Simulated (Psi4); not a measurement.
# CH4Si (SMILES C[SiH]) at wB97M-V/def2-TZVP, part 2 of 2

Psi4 1.11.

## (3) The triplet at the same level

Contents of ch4si.xyz:

```xyz
6
CH4Si
C     -0.093500    -0.366000    -0.370300
Si     0.917300     0.209800     1.122300
H     -1.156900    -0.410100    -0.102200
H      0.215000    -1.335600    -0.763000
H     -0.024000     0.382000    -1.170800
H      0.142200     1.520000     1.284000
```

Contents of ch4si_ase.py:

```python
import numpy as np
from ase.calculators.psi4 import Psi4
from ase.io import read

atoms = read('ch4si.xyz')
calc = Psi4(atoms=atoms, method='wb97m-v', basis='def2-TZVP', memory='2200MB', num_threads=1, charge=0, multiplicity=3, label='calc', reference='uks')
calc.psi4.set_options({'puream': True, 'e_convergence': 1e-09, 'd_convergence': 1e-08, 'scf_type': 'pk', 'dft_radial_points': 99, 'dft_spherical_points': 590, 'maxiter': 100})
atoms.calc = calc

print(f'energy: {atoms.get_potential_energy():.6f} eV')
```

Launch:

```sh
$ python ch4si_ase.py
```

calc.dat:

```text
=> Loading Basis Set <=

    Name: DEF2-TZVP
    Role: ORBITAL
    Keyword: BASIS

         ---------------------------------------------------------
                                   SCF
                              UKS Reference
                        1 Threads,   2098 MiB Core
         ---------------------------------------------------------

  ==> Geometry <==

    Molecular point group: c1
    Full point group: C1

    Geometry (in Angstrom), charge = 0, multiplicity = 3:

       Center              X                  Y                   Z               Mass
    ------------   -----------------  -----------------  -----------------  -----------------
         C           -0.632287654691    -0.403154013317    -0.965575524867    12.000000000000
         SI           0.378512345309     0.172645986683     0.527024475133    27.976926534650
         H           -1.695687654691    -0.447254013317    -0.697475524867     1.007825032230
         H           -0.323787654691    -1.372754013317    -1.358275524867     1.007825032230
         H           -0.562787654691     0.344845986683    -1.766075524867     1.007825032230
         H           -0.396587654691     1.482845986683     0.688724475133     1.007825032230

  Running in c1 symmetry.

  Rotational constants: A =      3.11498  B =      0.41558  C =      0.39296 [cm^-1]
  Rotational constants: A =  93384.65123  B =  12458.69109  C =  11780.53198 [MHz]
  Nuclear repulsion =   48.603693658180966

  Charge       = 0
  Multiplicity = 3
  Electrons    = 24
  Nalpha       = 13
  Nbeta        = 11

  ==> Algorithm <==

  SCF Algorithm Type is PK.
  DIIS enabled.
  MOM disabled.
  Fractional occupation disabled.
  Guess Type is SAD.
  Energy threshold   = 1.00e-09
  Density threshold  = 1.00e-08
  Integral threshold = 1.00e-12

  ==> Primary Basis <==

  Basis Set: DEF2-TZVP
    Blend: DEF2-TZVP
    Number of shells: 40
    Number of basis functions: 92
    Number of Cartesian functions: 102
    Spherical Harmonics?: true
    Max angular momentum: 3

  ==> DFT Potential <==

   => LibXC <=

    Version 7.1.2

   => Composite Functional: WB97M-V <=

    wB97M-V Hyb-GGA Exchange-Correlation Functional

    Deriv               =              1
    GGA                 =           TRUE
    Meta                =           TRUE

    Exchange Hybrid     =           TRUE
    MP2 Hybrid          =          FALSE

   => Exchange-Correlation Functionals <=

    1.0000   wB97M-V exchange-correlation functional

   => Exact (HF) Exchange <=

    0.8500            HF,LR [omega = 0.3000]
    0.1500               HF

   => LibXC Density Thresholds  <==

    XC_HYB_MGGA_XC_WB97M_V:  1.00E-13

   => VV10 Non-Local Parameters <=

    VV10 B              =     6.0000E+00
    VV10 C              =     1.0000E-02

   => Molecular Quadrature <=

    Radial Scheme          =       TREUTLER
    Pruning Scheme         =           NONE
    Nuclear Scheme         =       TREUTLER

    Blocking Scheme        =         OCTREE
    BS radius alpha        =              1
    Pruning alpha          =              1
    Radial Points          =             99
    Spherical Points       =            590
    Total Points           =         334754
    Total Blocks           =           2456
    Max Points             =            256
    Max Functions          =             92
    Weights Tolerance      =       1.00E-15

  ==> Integral Setup <==

  Using in-core PK algorithm.
   Calculation information:
      Number of atoms:                   6
      Number of AO shells:              40
      Number of primitives:             71
      Number of atomic orbitals:       102
      Number of basis functions:        92

      Integral cutoff                 1.00e-12
      Number of threads:                 1

  Performing in-core PK
  Using 27458343 doubles for integral storage.
  We computed 328328 shell quartets total.
  Whereas there are 336610 unique shell quartets.

  Computing range-separated integrals for PK
  We computed 328328 wK shell quartets total.
  Whereas there are 336610 wK unique shell quartets.

  ==> DiskJK: Disk-Based J/K Matrices <==

    J tasked:                  Yes
    K tasked:                  Yes
    wK tasked:                 Yes
    Omega:               3.000E-01
    Memory [MiB]:              546
    Schwarz Cutoff:          1E-12

  Cached 50.0% of DFT collocation blocks in 0.988 [GiB].

  Minimum eigenvalue in the overlap matrix is 1.3446647409E-03.
  Reciprocal condition number of the overlap matrix is 1.9461809727E-04.
    Using symmetric orthogonalization.

  ==> Pre-Iterations <==

  SCF Guess: Superposition of Atomic Densities via on-the-fly atomic UHF (no occupation information).

   -------------------------
    Irrep   Nso     Nmo
   -------------------------
     A         92      92
   -------------------------
    Total      92      92
   -------------------------

  ==> Iterations <==

                        Total Energy        Delta E     RMS |[F,P]|

   @UKS iter SAD:  -329.25643844718564   -3.29256e+02   0.00000e+00
   @UKS iter   1:  -329.69455877552480   -4.38120e-01   6.26944e-03 DIIS/ADIIS
   @UKS iter   2:  -329.74920737585995   -5.46486e-02   4.82428e-03 DIIS/ADIIS
   @UKS iter   3:  -329.85191819181819   -1.02711e-01   4.33304e-04 DIIS/ADIIS
   @UKS iter   4:  -329.85293369272887   -1.01550e-03   1.25874e-04 DIIS/ADIIS
   @UKS iter   5:  -329.85307133377728   -1.37641e-04   2.88720e-05 DIIS
   @UKS iter   6:  -329.85308982506524   -1.84913e-05   1.00942e-05 DIIS
   @UKS iter   7:  -329.85309366538797   -3.84032e-06   4.96384e-06 DIIS
   @UKS iter   8:  -329.85309473444721   -1.06906e-06   2.37473e-06 DIIS
   @UKS iter   9:  -329.85309499228686   -2.57840e-07   7.39537e-07 DIIS
   @UKS iter  10:  -329.85309501064205   -1.83552e-08   1.92660e-07 DIIS
   @UKS iter  11:  -329.85309501156013   -9.18078e-10   5.33526e-08 DIIS
   @UKS iter  12:  -329.85309501161316   -5.30349e-11   1.62262e-08 DIIS
   @UKS iter  13:  -329.85309501161754   -4.37694e-12   5.86693e-09 DIIS
  Energy and wave function converged.

  ==> Post-Iterations <==

   Electrons on quadrature grid:
      Nalpha   =   12.9999991567 ; deviation = -8.433e-07
      Nbeta    =   10.9999996856 ; deviation = -3.144e-07
      Ntotal   =   23.9999988422 ; deviation = -1.158e-06

   @Spin Contamination Metric:   1.277509036E-03
   @S^2 Expected:                2.000000000E+00
   @S^2 Observed:                2.001277509E+00
   @S   Expected:                1.000000000E+00
   @S   Observed:                1.000000000E+00

    Orbital Energies [Eh]
    ---------------------

    Alpha Occupied:

       1A    -66.417174     2A    -10.338370     3A     -5.449523
       4A     -3.767203     5A     -3.765858     6A     -3.760699
       7A     -0.825371     8A     -0.603409     9A     -0.520286
      10A     -0.511413    11A     -0.416761    12A     -0.354072
      13A     -0.250821

    Alpha Virtual:

      14A      0.068328    15A      0.116955    16A      0.143317
      17A      0.162771    18A      0.166506    19A      0.240511
      20A      0.251451    21A      0.254734    22A      0.267723
      23A      0.272628    24A      0.273382    25A      0.293881
      26A      0.330928    27A      0.362402    28A      0.363976
      29A      0.440159    30A      0.463614    31A      0.508952
      32A      0.530709    33A      0.561020    34A      0.600721
      35A      0.679717    36A      0.823192    37A      0.834475
      38A      0.944318    39A      0.948500    40A      0.954227
      41A      0.997102    42A      1.007810    43A      1.040984
      44A      1.064761    45A      1.065623    46A      1.132821
      47A      1.163510    48A      1.168851    49A      1.175952
      50A      1.220913    51A      1.298878    52A      1.354570
      53A      1.378073    54A      1.378683    55A      1.556442
      56A      1.615966    57A      1.625906    58A      1.652829
      59A      1.655077    60A      1.825333    61A      1.911467
      62A      1.976409    63A      2.035339    64A      2.082589
      65A      2.188332    66A      2.217563    67A      2.331105
      68A      2.357018    69A      2.378114    70A      2.452559
      71A      2.498885    72A      2.622386    73A      2.655397
      74A      2.721664    75A      2.916083    76A      3.149410
      77A      3.176138    78A      3.280357    79A      3.320835
      80A      3.373985    81A      3.380149    82A      3.576024
      83A      3.598071    84A      3.600158    85A      4.201548
      86A      4.241356    87A      4.364705    88A      6.146564
      89A      6.236467    90A      6.479966    91A     10.514070
      92A     22.419904

    Beta Occupied:

       1A    -66.409815     2A    -10.336617     3A     -5.441881
       4A     -3.755666     5A     -3.753846     6A     -3.751966
       7A     -0.817252     8A     -0.558166     9A     -0.508999
      10A     -0.502136    11A     -0.397690

    Beta Virtual:

      12A     -0.067012    13A      0.016603    14A      0.082682
      15A      0.134717    16A      0.151394    17A      0.167361
      18A      0.173531    19A      0.264406    20A      0.268786
      21A      0.274478    22A      0.284811    23A      0.296170
      24A      0.296767    25A      0.347591    26A      0.348810
      27A      0.392143    28A      0.393111    29A      0.458314
      30A      0.471650    31A      0.522416    32A      0.536599
      33A      0.578425    34A      0.619088    35A      0.692689
      36A      0.837970    37A      0.858085    38A      0.968103
      39A      0.970443    40A      0.982823    41A      1.060816
      42A      1.075053    43A      1.080067    44A      1.104142
      45A      1.116124    46A      1.186043    47A      1.216814
      48A      1.218910    49A      1.222738    50A      1.315118
      51A      1.338347    52A      1.404420    53A      1.433853
      54A      1.441173    55A      1.561981    56A      1.620909
      57A      1.655581    58A      1.663182    59A      1.693353
      60A      1.844557    61A      1.955580    62A      1.991743
      63A      2.052004    64A      2.088985    65A      2.220196
      66A      2.257994    67A      2.347822    68A      2.388236
      69A      2.390680    70A      2.464176    71A      2.513582
      72A      2.628069    73A      2.661359    74A      2.768923
      75A      2.925653    76A      3.157675    77A      3.184520
      78A      3.295558    79A      3.331540    80A      3.385624
      81A      3.386753    82A      3.582400    83A      3.607660
      84A      3.608269    85A      4.211333    86A      4.255503
      87A      4.374366    88A      6.190331    89A      6.264718
      90A      6.505418    91A     10.530340    92A     22.421950

    Final Occupation by Irrep:
              A
    DOCC [    11 ]
    SOCC [     2 ]
    NA   [    13 ]
    NB   [    11 ]

  @UKS Final Energy:  -329.85309501161754

   => Energetics <=

    Nuclear Repulsion Energy =             48.6036936581809655
    One-Electron Energy =                -550.8652866393435943
    Two-Electron Energy =                 192.8875361057507121
    DFT Exchange-Correlation Energy =     -20.5775851114554342
    Empirical Dispersion Energy =           0.0000000000000000
    VV10 Nonlocal Energy =                  0.0985469752497832
    Total Energy =                       -329.8530950116175404

  UHF NO Occupations:
  HONO-2 :   11  A 1.9996410
  HONO-1 :   12  A 1.0000000
  HONO-0 :   13  A 1.0000000
  LUNO+0 :   14  A 0.0003590
  LUNO+1 :   15  A 0.0001682
  LUNO+2 :   16  A 0.0000646
  LUNO+3 :   17  A 0.0000363

Computation Completed

Properties will be evaluated at   0.000000,   0.000000,   0.000000 [a0]

Properties computed using the SCF density matrix

 Multipole Moments:

 ------------------------------------------------------------------------------------
     Multipole            Electronic (a.u.)      Nuclear  (a.u.)        Total (a.u.)
 ------------------------------------------------------------------------------------

 L = 1.  Multiply by 2.5417464519 to convert [e a0] to [Debye]
 Dipole X            :          2.7709342           -2.7843295           -0.0133953
 Dipole Y            :         -0.2457529            0.0109674           -0.2347855
 Dipole Z            :          2.7351240           -2.9256978           -0.1905737
 Magnitude           :                                                    0.3026913

 ------------------------------------------------------------------------------------

	total time  =        116 seconds =       1.93 minutes
```

The script printed:

```text
energy: -8975.759900 eV
```

Run time: 2 min. Hardware: 1 thread of Intel Xeon Platinum 8488C (Sapphire Rapids), shared host; peak memory 1.5 GiB.

## (4) Outcome

The summary covers parts 1 to 2.

Level: wB97M-V/def2-TZVP.

| quantity | value |
| --- | --- |
| singlet: total energy | -329.90864 Eh |
| singlet: dipole moment | 0.97 D |
| singlet: HOMO energy | -8.39 eV |
| singlet: LUMO energy | -0.54 eV |
| singlet: HOMO–LUMO gap | 7.85 eV |
| triplet: total energy | -329.85310 Eh |
| triplet: dipole moment | 0.77 D |
| triplet: HOMO energy (highest over α and β) | -6.83 eV |
| triplet: LUMO energy (lowest over α and β) | -1.82 eV |
| triplet: ⟨S²⟩ | 2.001 |
| vertical energy of the triplet above the singlet | 1.512 eV |

At this shape the triplet lies 1.51 eV (146 kJ/mol) above the singlet.
